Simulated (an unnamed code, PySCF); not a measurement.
Isomers of C5H8. Gas-phase values, no solvent. One relaxed conformer stands for each flexible species; it need not be the lowest. Strings in code marks are SMILES.

Quantity: electronic energy of isomers of C5H8 relative to `C=C/C=C/C` (C–C–C–C torsion 180°), in kcal/mol.

Level 1: B3LYP/cc-pVTZ // B3LYP-D3(BJ)/def2-TZVP (unnamed code)
Level 2: PBE-D3(BJ)/def2-TZVP // B3LYP-D3(BJ)/def2-TZVP (PySCF)
Level 3: B3LYP/6-311+G** // B3LYP-D3(BJ)/def2-TZVP (PySCF)
Level 4: BP86/6-31G* // B3LYP-D3(BJ)/def2-TZVP (PySCF)

| species | level 1 | level 2 | level 3 | level 4 |
|---|---|---|---|---|
| `C#CC(C)C` | 18.9 | 19.3 | 18.2 | 20.6 |
| `C=C/C=C\C` (C–C–C–C torsion 180°) | 1.50 | 1.21 | 1.43 | 1.49 |
| `C=C1C[C@@H]1C` | 22.3 | 18.0 | 22.1 | 18.3 |
| `C[C@]12C[C@H]1C2` | 31.5 | 23.2 | 31.4 | 23.0 |
| `C=CCC=C` (C–C–C–C torsion 117°, C–C–C–C torsion 117°) | 8.29 | 8.76 | 7.97 | 9.85 |
